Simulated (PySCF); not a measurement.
**UCCSD(T)/def2-TZVPPD run of N2H (dinitrogen monohydride)**

Aim: the vertical doublet–quartet gap of N2H (dinitrogen monohydride) at UCCSD(T)/def2-TZVPPD, from 2 runs. The job is set up through a Python script.

Program for the calculation: PySCF 2.14.0.

1 further run of the same task is left out (set aside as unsound or not needed). Runs told in other sessions of the task aren't counted.

### 1 The molecule

N2H has 3 atoms, charge 0, and is taken as a doublet. SMILES: `[N]=N`. The coordinates come from a GFN2-xTB relaxation.

Bond lengths: N1–N2 1.164 Å, N2–H3 1.037 Å. Angles: N1–N2–H3 124.8°.

### 2 A single-point energy at UCCSD(T)/def2-TZVPPD

File run.py:

```python
from pyscf import gto, cc

molecule = gto.M(
    atom='''
N      1.351551    -1.210256     0.614577
N     -0.459506    -0.350317    -0.288637
H     -0.892026     1.560574    -0.325940
''',
    basis='def2-tzvppd',
    verbose=3,
    max_memory=1860,
    unit='bohr',
    spin=1,
)

calc0 = molecule.UHF()
calc0.conv_tol = 1e-10
calc0.kernel()
if not calc0.converged:
    calc0 = calc0.newton().run(calc0.mo_coeff, calc0.mo_occ)

mycc = cc.CCSD(calc0, frozen=2)
mycc.kernel()
e_t = mycc.ccsd_t()
etot = mycc.e_tot + e_t
print('E = %.10f Eh' % etot)
```

On the command line:

```sh
$ OMP_NUM_THREADS=1 python run.py
```

What it wrote:

```text
converged SCF energy = -109.470913092811  <S^2> = 0.83922748  2S+1 = 2.0873212
E(UCCSD) = -109.8521402762098  E_corr = -0.3812271833992542
UCCSD(T) correction = -0.0178570498802556
E = -109.8699973261 Eh
```

Run time: 65 s. Hardware: 1 thread of AMD EPYC 7R43 (Zen 3), shared host; peak memory 2.9 GiB.

### 3 The quartet at the same level

File run.py:

```python
from pyscf import gto, scf, cc

mol = gto.Mole()
mol.atom = '''
N      1.351551    -1.210256     0.614577
N     -0.459506    -0.350317    -0.288637
H     -0.892026     1.560574    -0.325940
'''
mol.unit = 'bohr'
mol.verbose = 4
mol.charge = 0
mol.max_memory = 1860
mol.spin = 3
mol.basis = 'def2-tzvppd'
mol.build()

calc0 = scf.UHF(mol)
calc0.conv_tol = 1e-10
calc0.kernel()
if not calc0.converged:
    calc0 = calc0.newton().run(calc0.mo_coeff, calc0.mo_occ)

mycc = cc.CCSD(calc0, frozen=2)
mycc.kernel()
e_t = mycc.ccsd_t()
energy = mycc.e_tot + e_t
print(f'total energy: {energy:.8f} hartree')
```

On the command line:

```sh
$ OMP_NUM_THREADS=1 python run.py
```

What it wrote:

```text
PySCF version 2.14.0

[INPUT] num. atoms = 3
[INPUT] num. electrons = 15
[INPUT] charge = 0
[INPUT] spin (= nelec alpha-beta = 2S) = 3
[INPUT] symmetry False subgroup None
[INPUT] Mole.unit = bohr
[INPUT] Symbol           X                Y                Z      unit          X                Y                Z       unit  Magmom
[INPUT]  1 N      0.715209988596  -0.640439894579   0.325220142756 AA    1.351551000000  -1.210256000000   0.614577000000 Bohr   0.0
[INPUT]  2 N     -0.243160103481  -0.185379772998  -0.152740122628 AA   -0.459506000000  -0.350317000000  -0.288637000000 Bohr   0.0
[INPUT]  3 H     -0.472039830748   0.825820196754  -0.172480020127 AA   -0.892026000000   1.560574000000  -0.325940000000 Bohr   0.0

nuclear repulsion = 27.7543659507833
number of shells = 33
number of NR pGTOs = 123
number of NR cGTOs = 91
basis = def2-tzvppd
ecp = {}

******** <class 'pyscf.scf.uhf.UHF'> ********
method = UHF
initial guess = minao
damping factor = 0
level_shift factor = 0
DIIS = <class 'pyscf.scf.diis.CDIIS'>
diis_start_cycle = 1
diis_space = 8
diis_damp = 0
SCF conv_tol = 1e-10
SCF conv_tol_grad = None
SCF max_cycles = 50
direct_scf = True
direct_scf_tol = 1e-13
number electrons alpha = 9  beta = 6
Set gradient conv threshold to 1e-05
init E= -109.538252133581
[... the frontier-level lines of each cycle are left out ...]


cycle= 1 E= -109.197991132307  delta_E= 0.34  |g|= 0.324  |ddm|= 1.03
cycle= 2 E= -109.264441694449  delta_E= -0.0665  |g|= 0.152  |ddm|= 0.401
cycle= 3 E= -109.276796509158  delta_E= -0.0124  |g|= 0.0575  |ddm|= 0.113
cycle= 4 E= -109.281999637578  delta_E= -0.0052  |g|= 0.0269  |ddm|= 0.0922
cycle= 5 E= -109.283592098933  delta_E= -0.00159  |g|= 0.0209  |ddm|= 0.038
cycle= 6 E= -109.284850358153  delta_E= -0.00126  |g|= 0.0165  |ddm|= 0.0342
cycle= 7 E= -109.286368713894  delta_E= -0.00152  |g|= 0.0145  |ddm|= 0.0484
cycle= 8 E= -109.288045247431  delta_E= -0.00168  |g|= 0.0119  |ddm|= 0.0652
cycle= 9 E= -109.289624254167  delta_E= -0.00158  |g|= 0.00832  |ddm|= 0.0836
cycle= 10 E= -109.290174100189  delta_E= -0.00055  |g|= 0.00605  |ddm|= 0.0415
cycle= 11 E= -109.290450871375  delta_E= -0.000277  |g|= 0.00834  |ddm|= 0.0776
cycle= 12 E= -109.290504982726  delta_E= -5.41e-05  |g|= 0.0018  |ddm|= 0.0242
cycle= 13 E= -109.290517071481  delta_E= -1.21e-05  |g|= 0.000748  |ddm|= 0.00895
cycle= 14 E= -109.290517900833  delta_E= -8.29e-07  |g|= 0.000179  |ddm|= 0.0017
cycle= 15 E= -109.290517923823  delta_E= -2.3e-08  |g|= 0.000155  |ddm|= 0.000855
cycle= 16 E= -109.290517958029  delta_E= -3.42e-08  |g|= 3.56e-05  |ddm|= 0.00045
cycle= 17 E= -109.29051795979  delta_E= -1.76e-09  |g|= 8.02e-06  |ddm|= 7.23e-05
cycle= 18 E= -109.290517959872  delta_E= -8.19e-11  |g|= 4.16e-06  |ddm|= 1.72e-05
Extra cycle  E= -109.290517959889  delta_E= -1.73e-11  |g|= 2.33e-06  |ddm|= 5.23e-06
converged SCF energy = -109.290517959889  <S^2> = 3.7745237  2S+1 = 4.0122431

******** <class 'pyscf.cc.uccsd.UCCSD'> ********
CC2 = 0
CCSD nocc = (np.int64(7), np.int64(4)), nmo = (89, 89)
frozen orbitals 2
max_cycle = 50
direct = 0
conv_tol = 1e-07
conv_tol_normt = 1e-06
diis_space = 6
diis_start_cycle = 0
diis_start_energy_diff = 1e+09
Init t2, MP2 energy = -0.302474148382365
Init E_corr(UCCSD) = -0.302474148387761
cycle = 1  E_corr(UCCSD) = -0.317826757281873  dE = -0.0153526089  norm(t1,t2) = 0.0684437
cycle = 2  E_corr(UCCSD) = -0.325142647978709  dE = -0.0073158907  norm(t1,t2) = 0.029238
cycle = 3  E_corr(UCCSD) = -0.32681705323719  dE = -0.00167440526  norm(t1,t2) = 0.026126
cycle = 4  E_corr(UCCSD) = -0.330159534189315  dE = -0.00334248095  norm(t1,t2) = 0.0208558
cycle = 5  E_corr(UCCSD) = -0.330677030579388  dE = -0.00051749639  norm(t1,t2) = 0.0179239
cycle = 6  E_corr(UCCSD) = -0.332147635956067  dE = -0.00147060538  norm(t1,t2) = 0.0131031
cycle = 7  E_corr(UCCSD) = -0.333252846491397  dE = -0.00110521054  norm(t1,t2) = 0.00667463
cycle = 8  E_corr(UCCSD) = -0.333255594164862  dE = -2.74767346e-06  norm(t1,t2) = 0.00220183
cycle = 9  E_corr(UCCSD) = -0.333239204922603  dE = 1.63892423e-05  norm(t1,t2) = 0.00104533
cycle = 10  E_corr(UCCSD) = -0.333273239343968  dE = -3.40344214e-05  norm(t1,t2) = 0.000380589
cycle = 11  E_corr(UCCSD) = -0.333244949056326  dE = 2.82902876e-05  norm(t1,t2) = 0.000187245
cycle = 12  E_corr(UCCSD) = -0.333248928326896  dE = -3.97927057e-06  norm(t1,t2) = 7.70579e-05
cycle = 13  E_corr(UCCSD) = -0.333245123973698  dE = 3.8043532e-06  norm(t1,t2) = 2.4455e-05
cycle = 14  E_corr(UCCSD) = -0.333244754287507  dE = 3.6968619e-07  norm(t1,t2) = 9.32745e-06
cycle = 15  E_corr(UCCSD) = -0.333244560459382  dE = 1.93828125e-07  norm(t1,t2) = 4.26636e-06
cycle = 16  E_corr(UCCSD) = -0.333244582296029  dE = -2.18366469e-08  norm(t1,t2) = 1.96352e-06
cycle = 17  E_corr(UCCSD) = -0.333244681422969  dE = -9.91269402e-08  norm(t1,t2) = 9.89822e-07
UCCSD converged
E(UCCSD) = -109.6237626413121  E_corr = -0.3332446814229693
UCCSD(T) correction = -0.0125351050857302
total energy: -109.63629775 hartree
```

It took 65 s on 1 thread of AMD EPYC 7R43 (Zen 3), shared host; peak memory 2.9 GiB.

### 4 What came out

At UCCSD(T)/def2-TZVPPD, 2 core orbitals frozen:

```
                                                           quantity          value
                                              doublet: total energy  -109.87000 Eh
                      doublet: dipole moment (Hartree–Fock density)         2.02 D
doublet: HOMO energy (Hartree–Fock orbitals) (highest over α and β)      -10.39 eV
 doublet: LUMO energy (Hartree–Fock orbitals) (lowest over α and β)        2.56 eV
               doublet: correlation energy (2 core orbitals frozen)     -399.1 mEh
                                            doublet: (T) correction     -17.86 mEh
                         doublet: ⟨S²⟩ of the reference determinant          0.839
                                             doublet: T1 diagnostic          0.038
                                              quartet: total energy  -109.63630 Eh
                      quartet: dipole moment (Hartree–Fock density)         2.36 D
quartet: HOMO energy (Hartree–Fock orbitals) (highest over α and β)       -9.26 eV
 quartet: LUMO energy (Hartree–Fock orbitals) (lowest over α and β)       -1.09 eV
               quartet: correlation energy (2 core orbitals frozen)     -345.8 mEh
                                            quartet: (T) correction     -12.54 mEh
                         quartet: ⟨S²⟩ of the reference determinant          3.775
                                             quartet: T1 diagnostic          0.076
                   vertical energy of the quartet above the doublet       6.359 eV
```

In words: At this shape the quartet lies 6.36 eV (614 kJ/mol) above the doublet. The triples (doublet) make up 4.5 % of the correlation energy. The T1 diagnostic (quartet) of 0.076 is above the customary mark for such species, so a single reference may not serve. Mulliken charges (quartet) of the mean-field density run from -0.30 on N1 to +0.17 on H3; in a basis this large or diffuse they mean little. The triples (quartet) make up 3.6 % of the correlation energy.
